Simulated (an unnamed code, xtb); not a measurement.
# Two isomers of C3H3O−

We compare I, `[H]/[C-]=C/C=O`, a singlet, with II, `C=C=C[O-]`, a singlet. Both are isolated ions in the gas phase, relaxed with B3LYP-D3(BJ)/def2-SVPD; the shapes shown needn't be the lowest conformers.

I (Å):

```
atom    x (Å)    y (Å)    z (Å)
   C   1.0872   0.8176  -0.8176
   C  -0.1047  -0.6811   0.7044
   C   0.1783  -0.1958  -0.6303
   O  -0.8909  -1.5795   1.0291
   H   0.4834  -0.1462   1.4932
   H  -0.3992  -0.7188  -1.4213
   H   1.1507   1.0322  -1.9130
```

II (Å):

```
atom    x (Å)    y (Å)    z (Å)
   C  -1.1424   0.1582  -0.4874
   C  -0.3975   0.4548   0.6353
   C   0.8310   0.5628   1.1314
   O  -1.6481   0.9184  -1.3634
   H   1.0312   0.8041   2.1890
   H   1.7476   0.4362   0.5210
   H  -1.4039  -0.9423  -0.5276
```

Task: Estimate E(II) − E(I) at the level CCSD(T)/def2-SVPD + ΔMP2/def2-TZVPPD.

Result: Calculated at CCSD(T)/def2-SVPD + ΔMP2/def2-TZVPPD: E(II) − E(I) = −0.257 eV, so structure II lies lower.

Level by level:

```json
{"level": "GFN2-xTB", "geometry": "GFN2-xTB", "E(II) − E(I) (eV)": "−0.875", "departure from the last row (eV)": "−0.619", "job, with rough time for the two": "optimisation"}
{"level": "HF/STO-3G", "geometry": "GFN2-xTB", "E(II) − E(I) (eV)": "+0.069", "departure from the last row (eV)": "+0.326", "job, with rough time for the two": "single point, 0.16 s"}
{"level": "r2SCAN-D4/def2-SVPD", "geometry": "GFN2-xTB", "E(II) − E(I) (eV)": "−0.382", "departure from the last row (eV)": "−0.125", "job, with rough time for the two": "single point, 3 s"}
{"level": "B3LYP-D3(BJ)/def2-SVPD", "geometry": "B3LYP-D3(BJ)/def2-SVPD", "E(II) − E(I) (eV)": "−0.370", "departure from the last row (eV)": "−0.114", "job, with rough time for the two": "optimisation, 26 s"}
{"level": "HF/def2-SVPD", "geometry": "B3LYP-D3(BJ)/def2-SVPD", "E(II) − E(I) (eV)": "−0.011", "departure from the last row (eV)": "+0.245", "job, with rough time for the two": "part of the CCSD(T) run"}
{"level": "MP2/def2-SVPD", "geometry": "B3LYP-D3(BJ)/def2-SVPD", "E(II) − E(I) (eV)": "−0.356", "departure from the last row (eV)": "−0.100", "job, with rough time for the two": "part of the CCSD(T) run"}
{"level": "CCSD(T)/def2-SVPD", "geometry": "B3LYP-D3(BJ)/def2-SVPD", "E(II) − E(I) (eV)": "−0.294", "departure from the last row (eV)": "−0.037", "job, with rough time for the two": "single point"}
{"level": "CCSD(T)/def2-SVPD + ΔMP2/def2-TZVPPD", "geometry": "B3LYP-D3(BJ)/def2-SVPD", "E(II) − E(I) (eV)": "−0.257", "departure from the last row (eV)": "", "job, with rough time for the two": "single point, 23 s"}
```

As drawn, II has 1 C=C, 1 C–O in place of 1 C–C, 1 C=O.

HF/STO-3G puts the two in the other order. HF/def2-SVPD finds them nearly level. The largest departure from CCSD(T)/def2-SVPD + ΔMP2/def2-TZVPPD is that of GFN2-xTB, 0.619 eV. The last row adds to CCSD(T) the change of the MP2 difference between the two basis sets, here +0.037 eV.

With harmonic frequencies from B3LYP-D3(BJ)/def2-SVPD (ideal gas, rigid rotor, one conformer each, 298.15 K, 1 atm): the zero-point term adds −0.012 eV; ΔH is −0.262 and ΔG −0.278 eV.

The T1 diagnostic of structure I is large, so the coupled-cluster value is less sure. The correlated steps freeze 4 core orbitals. Mirror images aren't counted in ΔG. Codes used: unnamed code, xtb 6.7.1; the last row on 2 threads of Arm Neoverse V1 on a shared host.
